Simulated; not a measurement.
input.yaml

```yaml
crystal:
  periodic: [false, false, false]
  atoms:
    - { symbol: C, position_ang: [-0.3605, 0.278202, -0.269885] }
    - { symbol: C, position_ang: [0.541939, -0.43508, 0.367164] }
    - { symbol: O, position_ang: [1.343326, -1.068474, 0.933095] }
    - { symbol: H, position_ang: [-1.222442, -0.220864, -0.740059] }
    - { symbol: H, position_ang: [-0.252423, 1.372517, -0.331715] }
basis:
  gaussian: { orbitals: def2-SVP }
hamiltonian:
  xc: lda
md:
  timestep: 0.5
  n_steps: 300
  ensemble: nvt_nose_hoover
  temperature: 500.0
  initial_velocities: maxwell_boltzmann
  seed: 507856
  nose_hoover: { tau: 50.0, chain_length: 3 }
scf:
  lower_state_search: "off"
```

Run as:

```bash
$ dft run input.yaml --threads 1 --pin off --max-ram 2048MiB --backend cpu --events-out ev --progress --plain --runs-dir out
```

Hardware: 1 thread of Intel(R) Xeon(R) Platinum 8488C (Sapphire Rapids), on a shared host.

Question: Roughly how long does this run take, and how much memory?

Answer: 2.3 min, with a peak of 0.1 GiB, for 301 ionic steps.
